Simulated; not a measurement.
# Molecular dynamics, step by step

CH3ClF2 (SMILES Cl.FCF), singlet, PBE0-D4/def2-SVP. Settings (timestep in fs, temperature in K; T counts 15 degrees of freedom):

```yaml
hamiltonian: {xc: pbe0, dispersion: d4}
md: {n_steps: 60, timestep: 0.75, temperature: 1000, ensemble: nve, seed: 640, initial_velocities: maxwell_boltzmann}
```

Start (the SMILES describes the start alone):

```
7
angstrom
Cl 0.1134 -0.6424 -2.7348
H 0.1845 0.3368 -1.9079
F 0.3412 0.9910 0.0931
C -0.0195 -0.0003 0.9566
F -1.3002 0.2028 1.3187
H 0.0604 -0.9572 0.4350
H 0.6202 0.0692 1.8393
```

```
step  time (fs)  potential energy less the start (meV)  kinetic energy (meV)  T (K)
   0       0.00                                    0.0                 646.3   1000
   4       3.00                                  282.5                 370.5    573
   8       6.00                                  385.5                 265.0    410
  12       9.00                                  415.5                 239.2    370
  16      12.00                                  175.6                 472.6    731
  20      15.00                                  311.0                 340.6    527
  24      18.00                                  346.3                 302.3    468
  28      21.00                                  400.7                 249.3    386
  32      24.00                                  397.5                 254.6    394
  36      27.00                                  353.3                 297.5    460
  40      30.00                                  338.3                 312.1    483
  44      33.00                                  251.7                 394.5    610
  48      36.00                                  487.9                 165.8    257
  52      39.00                                  389.0                 261.1    404
  56      42.00                                  333.8                 320.2    495
  60      45.00                                  140.5                 506.7    784
```

Step 8, positions (Å) and forces (eV/Å):

```tsv
atom	x	y	z	Fx	Fy	Fz
Cl1	0.121	-0.644	-2.753	-0.143	0.670	0.932
H2	-0.002	0.195	-1.729	0.196	-0.570	-0.863
F3	0.342	1.011	0.095	-0.648	-1.437	0.380
C4	-0.060	-0.042	0.954	3.282	1.699	0.623
F5	-1.293	0.224	1.339	-0.261	-0.984	-0.513
H6	0.289	-1.017	0.499	-1.705	0.531	-0.277
H7	0.645	0.058	1.830	-0.720	0.090	-0.282
```

Step 12, positions (Å) and forces (eV/Å):

```tsv
atom	x	y	z	Fx	Fy	Fz
Cl1	0.124	-0.645	-2.760	-0.274	0.779	1.281
H2	-0.076	0.118	-1.673	0.337	-0.647	-1.253
F3	0.339	1.012	0.099	-0.531	-1.573	0.366
C4	-0.053	-0.049	0.952	1.577	4.980	2.215
F5	-1.291	0.229	1.346	-0.218	-0.992	-0.579
H6	0.210	-0.953	0.521	-0.563	-2.470	-1.703
H7	0.616	0.067	1.844	-0.328	-0.077	-0.326
```

Step 16, positions (Å) and forces (eV/Å):

```json
{"atom": "Cl1", "x": "0.127", "y": "-0.644", "z": "-2.766", "Fx": "0.135", "Fy": "-0.536", "Fz": "-0.690"}
{"atom": "H2", "x": "-0.126", "y": "-0.005", "z": "-1.707", "Fx": "-0.091", "Fy": "0.648", "Fz": "0.679"}
{"atom": "F3", "x": "0.333", "y": "1.007", "z": "0.104", "Fx": "-0.219", "Fy": "-1.255", "Fz": "0.388"}
{"atom": "C4", "x": "-0.034", "y": "-0.027", "z": "0.963", "Fx": "-0.413", "Fy": "0.608", "Fz": "-1.317"}
{"atom": "F5", "x": "-1.290", "y": "0.229", "z": "1.351", "Fx": "-0.193", "Fy": "-0.476", "Fz": "-0.327"}
{"atom": "H6", "x": "0.071", "y": "-1.035", "z": "0.430", "Fx": "-0.262", "Fy": "1.195", "Fz": "0.469"}
{"atom": "H7", "x": "0.567", "y": "0.070", "z": "1.841", "Fx": "1.043", "Fy": "-0.185", "Fz": "0.798"}
```

Last step (60):

Cl1  (0.157, -0.656, -2.832)
H2  (-0.444, 0.018, -1.951)
F3  (0.306, 0.973, 0.115)
C4  (-0.042, 0.024, 1.011)
F5  (-1.293, 0.252, 1.446)
H6  (-0.123, -0.959, 0.474)
H7  (0.686, -0.010, 1.807)
(Å)

The run took about 33 s on 4 CPU threads of an Arm Neoverse V2 (shared host).
